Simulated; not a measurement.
The same path of CH2OS + FH (7 atoms, charge 0, multiplicity 1) was run twice with different band settings. Lost on the way: H1–O2, H6–F7. Made: H1–F7, S5–H6.

All numbers below come from RKS PBE-D4/def2-SVP.

Relaxed end points:

```xyz
7
Properties=species:S:1:pos:R:3
H -0.908 0.635 0.012
O -0.474 0.582 -0.911
C 0.585 -0.183 -0.835
H 1.099 -0.276 -1.815
S 1.182 -0.968 0.503
H -0.333 -0.179 1.510
F -1.150 0.388 1.537
```

```xyz
7
Properties=species:S:1:pos:R:3
H -1.179 0.719 0.407
O -0.430 0.572 -0.985
C 0.560 -0.152 -0.888
H 1.209 -0.364 -1.776
S 1.134 -0.951 0.567
H 0.091 -0.426 1.321
F -1.384 0.602 1.354
```

Common settings: movable images 5; climbing image yes; spring 5.0 eV/Å²; optimiser quadratic models (default); start path through a guess of the saddle point; iteration limit 60; end points relaxed.

| run | force threshold |
| --- | --- |
| 1 | 0.05 eV/Å |
| 2 | 0.5 eV/Å |

Task: What does each run give, and how far can it be trusted?

Result: Run 1: converged after 11 iterations, highest image 0.199 eV above the first end. A vibrational analysis at the climbing image gives one clearly imaginary mode, 1044i cm⁻¹: a first-order saddle point.
Run 2: converged after 6 iterations, highest image 0.209 eV above the first end. The threshold of 0.5 eV/Å is loose, so the images may lie well off the minimum-energy path. The order of the stationary point at the top wasn't checked.
The orbitals stay closed-shell, which can raise the energy where a bond breaks towards radicals; this wasn't checked here.

Wall time of the runs: PBE-D4/def2-SVP relaxation (2 runs, 7 atoms), 11 s each; PBE-D4/def2-SVP vibrational analysis, 21 s; PBE-D4/def2-SVP path search (2 runs, 7 atoms), 28 to 49 s each. They ran on 2 threads of Intel Xeon at 2.8 GHz (Skylake/Cascade Lake). Launch command: `dft run input.yaml --threads 2 --pin off --max-ram 3072MiB --backend cpu --events-out ev --progress --plain --runs-dir out`. This isn't a like-for-like benchmark. The hosts were shared, and the program was a development build.
